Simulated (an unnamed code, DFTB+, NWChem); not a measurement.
# Loss of C2H6: C4H8O → C2H2O + C2H6

Species: C4H8O `CCC(C)=O`, singlet; C2H2O `C=C=O`, singlet; C2H6 (ethane) `CC`, singlet. 

Shapes, held fixed at every level: PBE0-D4/def2-TZVP. Flexible molecules stand in one conformer, not always the lowest. Programs: unnamed code, DFTB+ 25.1, NWChem 7.3.0. Electronic energies: no zero-point or thermal term.

| level | kind | ΔE (kJ/mol) | less CCSD(T)/CBS estimate |
| --- | --- | --- | --- |
| DFTB2-D4 | semi-empirical | +97.3 | -18.2 |
| PBE-D4/def2-TZVPP | GGA | +101.8 | -13.7 |
| B3LYP/6-31G* (Cartesian functions) | global hybrid | +103.0 | -12.5 |
| PBE0/def2-SVP | global hybrid | +120.3 | +4.8 |
| wB97X-V/def2-TZVPP | range-separated hybrid | +118.5 | +3.0 |
| B2PLYP/def2-TZVPP | double hybrid | +93.6 | -21.9 |
| MP2/def2-TZVPP | perturbation theory | +111.2 | -4.3 |
| CCSD/def2-TZVPP | coupled cluster or CI | +112.1 | -3.4 |
| CCSD(T)/CBS estimate | coupled cluster or CI | +115.5 | 0.0 |

The highest level, CCSD(T)/CBS estimate, gives ΔE = +115.5 kJ/mol; the levels span +93.6 to +120.3. The column of differences is taken from that level and isn't an error. No measured value is set beside it here. The CBS estimate extrapolates MP2 from def2-TZVPP and def2-QZVPP and adds CCSD(T) − MP2 in the triple-zeta set, cores frozen.

The unnamed code was a development build.
